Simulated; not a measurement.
System: solid bromine. Method: r²SCAN+rVV10 (plane waves, PAW).

Run with plane-wave cutoff 560 eV, 10×10×4 k mesh (along the axes of the cell as run), Fermi–Dirac smearing 0.01 eV, scalar-relativistic PAW data made under PBE.

Response to compression and expansion:

Shape and atoms are relaxed at each volume.

| V (Å³/atom) | P (GPa) | direct gap at Γ (eV) | smallest gap on the k mesh (eV) | c (Å) |
|---|---|---|---|---|
| 29.273 | 0.64 | 1.663 | 1.602 | 8.611 |
| 29.883 | 0.30 | 1.660 | 1.616 | 8.640 |
| 30.492 | 0.00 | 1.658 | 1.629 | 8.667 |
| 31.102 | -0.26 | 1.654 | 1.638 | 8.694 |
| 31.712 | -0.47 | 1.652 | 1.643 | 8.722 |

The gap at Γ falls nearly linearly over these volumes, from 1.663 to 1.652 eV, while the smallest gap on the k mesh grows.

Spin–orbit coupling is not included.

The program is a quantum-chemistry and plane-wave code.
